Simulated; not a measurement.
Molecule: C$_{2}$H$_{8}$AlN, charge 0, multiplicity 1. SMILES: [NH2][Al]([CH3])[CH3]
Geometry from a B3LYP-D3(BJ)/def2-TZVP optimisation:
```xyz
12

C     -1.5296    -1.1936    -0.1710
Al    -0.0037     0.0198     0.0040
C      1.8556    -0.5612    -0.1885
N     -0.3219     1.7331     0.3551
H     -1.4702    -2.0125     0.5525
H     -2.4876    -0.6905    -0.0206
H     -1.5540    -1.6587    -1.1614
H      2.5679     0.2582    -0.0680
H      2.1089    -1.3288     0.5492
H      2.0314    -1.0088    -1.1716
H      0.3858     2.4428     0.4645
H     -1.2370     2.1393     0.4744
```
Charge 0, spin multiplicity 1.


Wanted: enthalpy of formation at 298 K (from the atomisation energy, B3LYP-D3(BJ)/def2-TZVP harmonic zero-point and thermal terms from the program, and the atoms' enthalpies of formation in the G2/97 table; no spin-orbit terms, and no core term in the frozen-core levels), in kcal/mol. Correlated levels leave the core frozen unless marked. UHF or UKS for open shells. Spin-orbit coupling is left out. Non-relativistic unless marked X2C. The coupled-cluster limit lacks core correlation, which all-electron functionals hold. CBS marks a two-point X^-3 extrapolation of the correlation energy; Hartree-Fock from the larger set.

```csv
level,program,enthalpy of formation at 298 K (kcal/mol)
HF/6-31G,unnamed code,276.8
HF/cc-pV(Q+d)Z,unnamed code,232.6
BLYP-D4/def2-TZVPD,unnamed code + dftd4,-27.5
revPBE/def2-TZVPD,unnamed code,-6.8
```

Question: Estimate the value at CCSD(T)/CBS(aug-cc-pV(T+d)Z,aug-cc-pV(Q+d)Z) as computed with an electronic-structure code.

Answer: -32.4 kcal/mol, so revPBE/def2-TZVPD differs from it by 25.6 kcal/mol.
